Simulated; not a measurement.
**Grey tin (α-Sn)**

Calculation: PBE (PAW).

Run with plane-wave cutoff 500 eV, 8×12×1 k mesh (along the axes of the cell as run), Fermi–Dirac smearing 0.1 eV, scalar-relativistic PAW data made under PBE.

Cell: relaxed at this level.

```
Quantity                              Value
--------------------------------  ---------
surface energy of the (110) face  0.77 J/m²
work function of the (110) face     4.37 eV
```

The slab of 16 atoms is relaxed and unreconstructed.

Spin–orbit coupling is not included.

The computed numbers hold no vibrational or temperature effects.
